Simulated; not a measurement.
Work function of relaxed, unreconstructed slabs of hcp Os (eV), each level at its own lattice constant:

| face | atoms in the slab | LDA | PBE | PBEsol | r²SCAN |
|---|---|---|---|---|---|
| (0001) | 6 | 5.64 | 5.30 | 5.43 | 5.35 |
| (10-10) | 12 | 5.40 | 5.08 | 5.19 | 5.11 |
| (11-20) | 20 | 5.09 | 4.80 | ? | 4.83 |

Q: Estimate the withheld value from the difference of PBEsol and PBE on the other faces.

A: Differences: (0001) 0.13, (10-10) 0.11; mean 0.12. For the (11-20) face: 4.80 + (0.12) = 4.92 eV. The run gives 4.88 eV.

The lowest value belongs to the (11-20) face at every level.

Levels without +SOC have no spin–orbit coupling.

The program's density-functional and Hartree–Fock values are scalar-relativistic unless marked +SOC, with PAW data made under PBE.

The program is a code for electronic structure.
